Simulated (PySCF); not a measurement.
One of the candidates below gave these computed data.

| technique | computed result |
| --- | --- |
| NMR, other nuclei | isotropic shieldings of nuclei other than C and H, by class: -347 (1 O) ppm [GIAO PBE0/pcSseg-1] |
| Dipole | 2.87 D [PBE0/pcSseg-1] |
| 13C NMR | chemical shifts (computed TMS as zero) by class: 209.9 (1 C), 37.5 (1 C), 30.8 (1 C), 8.8 (1 C) ppm [GIAO PBE0/pcSseg-1] |
| Rotational structure | rotational constants A, B, C: 9.606, 3.620, 2.765 GHz [PBE0-D3(BJ)/def2-SVP] |
| 1H NMR | chemical shifts (computed TMS as zero) by class: 2.18 (2 H), 2.07 (3 H), 0.97 (3 H) ppm [GIAO PBE0/pcSseg-1] |
| Couplings | largest of the computed one-bond spin–spin couplings (means over like bonds): 13C–1H +134.6 (×3), 13C–1H +133.9 (×3), 13C–1H +128.2 (×2), 13C–13C +43.0, 13C–13C +40.9, 13C–13C +40.1, 17O–13C +34.1 Hz [B3LYP/pcJ-1, spin–dipole term left out] |

Gas-phase values; electronic properties from PySCF, density fitting. Levels stand in brackets. Geometry: PBE0-D3(BJ)/def2-SVP, one conformer, isolated molecule. NMR values are class means; diastereotopic atoms form classes of their own.

Problem. Which candidate is it?
A. `C=COCC` (ethyl vinyl ether)
B. `CCC(C)=O` (2-butanone)
C. `CCC(=O)CC` (diethyl ketone)
D. `CC(C)C(=O)O` (isobutyric acid)

Solution. B. It is `CCC(C)=O`. Numbering: `[CH3:1][CH2:2][C:3]([CH3:4])=[O:5]`. Its formula, C4H8O, gives 1 degree of unsaturation: 0 rings and 1 π bond in the structure found. 4 carbons fall into 4 classes; from least to most shielded: ketone carbonyl carbon [C3] (209.9 ppm), sp3 carbon next to a carbonyl [C2] (37.5 ppm), methyl carbon next to a carbonyl [C4] (30.8 ppm), methyl carbon [C1] (8.8 ppm). Hydrogen classes from least to most shielded: 2 H on an sp3 carbon next to a carbonyl, C2 (2.18 ppm), 3 H on a methyl carbon next to a carbonyl, C4 (2.07 ppm), 3 H on a methyl carbon, C1 (0.97 ppm). The other shieldings belong to: -347 ppm, ketone oxygen [O5]. The couplings run between: +134.6 Hz, methyl carbon [C1] and its hydrogen (with 2 like pairs); +133.9 Hz, methyl carbon next to a carbonyl [C4] and its hydrogen (with 2 like pairs); +128.2 Hz, sp3 carbon next to a carbonyl [C2] and its hydrogen (with 1 like pair); +43.0 Hz, ketone carbonyl carbon [C3] and methyl carbon next to a carbonyl [C4]; +40.9 Hz, sp3 carbon next to a carbonyl [C2] and ketone carbonyl carbon [C3]; +40.1 Hz, methyl carbon [C1] and sp3 carbon next to a carbonyl [C2]; +34.1 Hz, ketone oxygen [O5] and ketone carbonyl carbon [C3]. By its constants the optimised geometry is an asymmetric top.

The others, at the same levels:
- `C=COCC` fails: its computed 13C shifts are 159.2 (1 C), 86.9 (1 C), 62.1 (1 C), 16.2 (1 C) ppm, 1H shifts are 6.62 (1 H), 4.02 (1 H), 4.01 (1 H), 3.39 (2 H), 1.34 (3 H) ppm and rotational constant A is 16.643 GHz (against 9.606 GHz).
- `CC(C)C(=O)O` fails: it has 3 carbon classes against 4; its computed 13C shifts are 180.0 (1 C), 34.0 (1 C), 20.0 (2 C) ppm, 1H shifts are 5.59 (1 H), 2.26 (1 H), 1.18 (6 H) ppm and rotational constant A is 4.937 GHz (against 9.606 GHz).
- `CCC(=O)CC` fails: it has 10 hydrogens where the 1H data count 8; its computed 13C shifts are 213.5 (1 C), 37.2 (2 C), 8.7 (2 C) ppm, 1H shifts are 2.23 (4 H), 1.03 (6 H) ppm and rotational constant A is 8.981 GHz (against 9.606 GHz).

Each candidate is one conformer, not necessarily the lowest. Dipoles, sizes and rotational constants follow the conformer. The torsions of the flexible species, by atom-mapped SMILES:
- `[CH3:1][CH2:2][C:3]([CH3:4])=[O:5]`: C1–C2–C3–C4 178°
- `[CH2:1]=[CH:2][O:3][CH2:4][CH3:5]`: C1–C2–O3–C4 0°, C2–O3–C4–C5 180°
- `[CH3:1][CH:2]([CH3:3])[C:4](=[O:5])[OH:6]`: C1–C2–C4–O5 3°, H–O6–C4–C2 180°
- `[CH3:1][CH2:2][C:3](=[O:4])[CH2:5][CH3:6]`: C1–C2–C3–O4 0°, C2–C3–C5–C6 -179°

Wall-clock times: PBE0/pcSseg-1 NMR shielding (4 runs, 13 to 16 atoms), 7 to 18 s each; B3LYP/pcJ-1 indirect spin-spin coupling (13 atoms), 13 s; PBE0-D3(BJ)/def2-SVP geometry optimisation (4 runs, 13 to 16 atoms), 20 to 57 s each. They ran on one thread of Intel Xeon at 2.3 GHz (where recorded). Each time covers all that its run computed. Some hosts were shared with other jobs, which can slow a run.
